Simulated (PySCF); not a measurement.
Match the calculated data to a structure.

All candidates are C3H3F3.

* Rotational structure: rotational constants A, B, C: 4.917, 2.676, 1.861 GHz [PBE0-D3(BJ)/def2-SVP]
* UV, first state: lowest singlet excitation: 7.02 eV (177 nm, f = 0.316) [TDDFT CAM-B3LYP/def2-SVPD]
* Dipole: 1.86 D [CAM-B3LYP/def2-SVPD]
* Couplings: largest of the computed one-bond spin–spin couplings (means over like bonds): 19F–13C -332.0, 19F–13C -321.7, 19F–13C -243.0, 13C–1H +209.3, 13C–1H +156.4 (×2), 13C–13C +121.7, 13C–13C +61.9 Hz [B3LYP/pcJ-1]
* 1H NMR: chemical shifts (computed TMS as zero) by class: 7.29 (1 H), 5.14 (2 H) ppm [GIAO PBE/pcSseg-2]
* Polarisability: 40.4 au [CAM-B3LYP/def2-SVPD]
* Valence photoelectron: vertical ionisation energy: 10.42 eV [ΔSCF CAM-B3LYP/def2-SVPD]
* 13C NMR: chemical shifts (computed TMS as zero) by class: 165.3 (1 C), 153.1 (1 C), 78.7 (1 C) ppm [GIAO PBE/pcSseg-2]
* NMR, other nuclei: isotropic shieldings of nuclei other than C and H, by class: 325 (1 F), 329 (1 F), 407 (1 F) ppm [GIAO PBE/pcSseg-2]
* Triplet: lowest triplet excitation (Tamm–Dancoff): 4.10 eV [TDA CAM-B3LYP/def2-SVPD]

Gas-phase values; electronic properties from PySCF, density fitting. Levels stand in brackets. One conformer (not necessarily the lowest) at the PBE0-D3(BJ)/def2-SVP geometry, without solvent, vibrations or thermal averaging. NMR classes are plain means over equivalent atoms (diastereotopic ones count apart unless rotation or inversion swaps them), as if these changed places fast.

Question: Which candidate is it?
A. `F/C=C(\F)CF`
B. `C=CC(F)(F)F`
C. `F/C=C/C(F)F`
D. `F/C=C(/F)CF`
E. `FCC=C(F)F`

Answer: D. It is `F/C=C(/F)CF`. Numbering: `[F:1]/[CH:2]=[C:3](/[F:4])[CH2:5][F:6]`. Its formula, C3H3F3, gives 1 degree of unsaturation: 0 rings and 1 π bond in the structure found. 3 carbons fall into 3 classes; from least to most shielded: vinylic C–F carbon [C3] (165.3 ppm), vinylic C–F carbon [C2] (153.1 ppm), sp3 C–F carbon [C5] (78.7 ppm). Hydrogen classes from least to most shielded: 1 H on a vinylic C–F carbon, C2 (7.29 ppm), 2 H on an sp3 C–F carbon, C5 (5.14 ppm, a mean of values up to 0.5 ppm apart in this geometry). The other shieldings belong to: 325 ppm, vinyl fluorine [F4]; 329 ppm, vinyl fluorine [F1]; 407 ppm, alkyl fluorine [F6]. The couplings run between: -332.0 Hz, vinyl fluorine [F1] and vinylic C–F carbon [C2]; -321.7 Hz, vinyl fluorine [F4] and vinylic C–F carbon [C3]; -243.0 Hz, alkyl fluorine [F6] and sp3 C–F carbon [C5]; +209.3 Hz, vinylic C–F carbon [C2] and its hydrogen; +156.4 Hz, sp3 C–F carbon [C5] and its hydrogen (with 1 like pair); +121.7 Hz, vinylic C–F carbon [C2] and vinylic C–F carbon [C3]; +61.9 Hz, vinylic C–F carbon [C3] and sp3 C–F carbon [C5]. The first electron is taken from the HOMO, whose largest Löwdin shares are 0.31 on a vinylic C–F carbon, 0.30 on a vinylic C–F carbon and 0.15 on each of 2 atoms of one kind (vinyl fluorine). The optimised geometry has point group C1 and is an asymmetric top.

The others, at the same levels:
- `FCC=C(F)F` fails: its computed 13C shifts are 172.8 (1 C), 81.2 (1 C), 81.1 (1 C) ppm, 1H shifts are 5.04 (2 H), 4.54 (1 H) ppm and lowest singlet excitation is 7.32 eV (169 nm, f = 0.031) (against 7.02 eV).
- `F/C=C/C(F)F` fails: its computed 13C shifts are 167.5 (1 C), 123.5 (1 C), 114.9 (1 C) ppm, 1H shifts are 7.26 (1 H), 6.62 (1 H), 5.50 (1 H) ppm and lowest singlet excitation is 7.48 eV (166 nm, f = 0.371) (against 7.02 eV).
- `F/C=C(\F)CF` fails: its computed 13C shifts are 155.9 (1 C), 143.3 (1 C), 84.4 (1 C) ppm, 1H shifts are 6.68 (1 H), 5.07 (2 H) ppm and lowest singlet excitation is 6.51 eV (190 nm, f = 0.011) (against 7.02 eV).
- `C=CC(F)(F)F` fails: its computed lowest singlet excitation is 7.74 eV (160 nm, f = 0.397) (against 7.02 eV), vertical ionisation energy is 11.36 eV (against 10.42 eV) and lowest triplet excitation (Tamm–Dancoff) is 4.37 eV (against 4.10 eV).

Each candidate is one conformer, not necessarily the lowest. Dipoles, sizes and rotational constants follow the conformer. The torsions of the flexible species, by atom-mapped SMILES:
- `[F:1]/[CH:2]=[C:3](/[F:4])[CH2:5][F:6]`: C2–C3–C5–F6 115°
- `[F:1][CH2:2][CH:3]=[C:4]([F:5])[F:6]`: F1–C2–C3–C4 113°
- `[F:1]/[CH:2]=[CH:3]/[CH:4]([F:5])[F:6]`: C2–C3–C4–F5 -122°
- `[F:1]/[CH:2]=[C:3](\[F:4])[CH2:5][F:6]`: C2–C3–C5–F6 2°
- `[CH2:1]=[CH:2][C:3]([F:4])([F:5])[F:6]`: C1–C2–C3–F4 -4°

One-bond C–F couplings are unscaled; at this level they come out some 30 % too large in size.

Wall times with 9 atoms in the input: B3LYP/pcJ-1 indirect spin-spin coupling, 52 s; PBE/pcSseg-2 NMR shielding (4 runs), 36 to 56 s each; PBE0-D3(BJ)/def2-SVP geometry optimisation, 56 s; TDDFT CAM-B3LYP/def2-SVPD (5 runs), 26 to 64 s each. They ran on one thread of various Arm Neoverse processors. Each time covers all that its run computed. The hosts were shared with other jobs.
